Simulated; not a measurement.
**How the elastic constant C11 of wurtzite CdSe moves with the method**

No measured C11 is given for comparison.

```tsv
level (code)	value (GPa)	cell (Å³/atom)
LDA	72.1	28.19
PBE	75.1	28.19
r²SCAN	72.2	28.87
B3LYP (VWN-RPA form)	68.4	30.37
```

LDA and PBE values are at the measured cell, where LDA is under a tension of about 2 GPa and PBE under a compression of about 3 GPa; r²SCAN and B3LYP (VWN-RPA form) are at their own relaxed cells, free of stress. The differences therefore mix the functional's effect with that of the strained cell, and don't show that PBE is stiffer than LDA when each is at its own equilibrium. Cutoffs and k meshes differ between the levels. The program's density-functional and Hartree–Fock values are scalar-relativistic unless marked +SOC, with PAW data made under PBE.

The program is a first-principles code.
